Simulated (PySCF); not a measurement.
## `[H]/N=C\OCC`, C$_{3}$H$_{7}$NO

Geometry (Å), atoms numbered from 1 in this order:
```xyz
12

C    -1.8004    0.2772    0.0197
C    -0.3960   -0.2998    0.0601
O     0.5265    0.7636   -0.1433
C     1.8364    0.4761   -0.1456
N     2.4490   -0.6024    0.0045
H    -2.5268   -0.5160    0.1712
H    -1.9187    1.0237    0.8002
H    -1.9817    0.7489   -0.9422
H    -0.2691   -1.0535   -0.7295
H    -0.2046   -0.7723    1.0337
H     2.4109    1.3823   -0.3117
H     1.8758   -1.4283    0.1578
```

Level of theory: quadratic response wB97X-D/aug-cc-pVDZ first hyperpolarisability, Taylor convention, gas phase (PySCF 2.14.0). Geometry: GFN2-xTB, dihedral held. The dihedral C1–C2–O3–C4 is held at 180°.

Give the tensor of the second harmonic β(−2ω;ω,ω) at 1907 nm in the axes of these coordinates.

In au, Taylor convention; rows are the first index (the induced dipole):
|  | xx | yy | zz | xy | xz | yz |
| --- | --- | --- | --- | --- | --- | --- |
| x | -61.7 | +18.8 | -1.7 | +42.6 | -4.7 | -4.4 |
| y | +42.7 | -2.7 | +15.2 | +18.6 | -4.3 | +5.0 |
| z | -4.7 | +5.0 | -7.5 | -4.3 | -1.5 | +15.3 |

Norm of βᵢ = ⅓ Σⱼ (βᵢⱼⱼ + βⱼᵢⱼ + βⱼⱼᵢ): 71.3 au, hyper-Rayleigh value 38.3 au.

Timing: the PySCF run behind this (12 atoms in its input) needed 20 s of wall time on one thread of Arm Neoverse V2, with a peak memory of 0.61 GiB. The host was shared with other jobs.
